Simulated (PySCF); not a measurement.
Isomers of C4H9Cl. Method used: PBE0-D3(BJ)/def2-SVP geometry optimisation, gas phase (PySCF 2.14.0). One conformer each; no zero-point energy, no entropy. No frequencies were run at this level. Point groups hold within 0.08 Å.

**Question.** Rank from lowest to highest electronic energy at this level (kcal/mol).
A. `[CH3:1][CH2:2][CH2:3][CH2:4][Cl:5]` with C1–C2–C3–C4 180°, C2–C3–C4–Cl5 180°
B. `CC(C)(C)Cl`
C. `[CH3:1][CH2:2][C@H:3]([CH3:4])[Cl:5]` with C1–C2–C3–C4 -176°
D. `[CH3:1][CH:2]([CH3:3])[CH2:4][Cl:5]` with C1–C2–C4–Cl5 63° (1-chloro-2-methylpropane)

**Answer.** B (0.0), C (2.0), D (4.1), A (5.8).

Neighbours under 2.5 kcal/mol apart (CC(C)(C)Cl and CC[C@H](C)Cl; CC[C@H](C)Cl and CC(C)CCl; CC(C)CCl and CCCCCl) can change places with a better method, another conformer or zero-point energy.

```csv
SMILES,E (Eh),E rel (kcal/mol),dipole (D),point group,"A, B, C (MHz)"
CC(C)(C)Cl,-617.46375,0.0,2.07,C3v,"4544, 3022, 3021"
CC[C@H](C)Cl,-617.46055,2.0,1.99,C1,"4605, 3151, 2025"
CC(C)CCl,-617.45718,4.1,1.94,C1,"7555, 2151, 1797"
CCCCCl,-617.45458,5.8,2.09,Cs,"16939, 1321, 1264"
```

**Question.** How do the relative energies change in single points at PBE0/pcSseg-1 (no added dispersion term) on the same geometries?

**Answer.** 
```tsv
SMILES	PBE0-D3(BJ)/def2-SVP (kcal/mol)	PBE0/pcSseg-1 (kcal/mol)	shift
CC(C)(C)Cl	0.0	0.0	0.0
CC[C@H](C)Cl	2.0	2.4	+0.4
CC(C)CCl	4.1	4.3	+0.2
CCCCCl	5.8	5.3	-0.5
```

Each column counts from its own lowest isomer. The order is unchanged; the largest shift is 0.5 kcal/mol.

**Question.** As an exercise, what shares would exp(−E/RT) give at 298.15 K from these electronic energies alone (no entropy, no degeneracies)?

**Answer.** RT = 0.592 kcal/mol: CC(C)(C)Cl 96.7 %, CC[C@H](C)Cl 3.3 %, CC(C)CCl 0.1 %, CCCCCl under 0.1 %.

Wall time of the runs with 14 atoms in the input: PBE0/pcSseg-1 NMR shielding (4 runs), 8.3 to 12 s each; PBE0-D3(BJ)/def2-SVP geometry optimisation (4 runs), 13 to 34 s each. They ran on one thread of Arm Neoverse V2 (where recorded). This isn't a like-for-like benchmark. Some hosts were shared, so the times are rough.
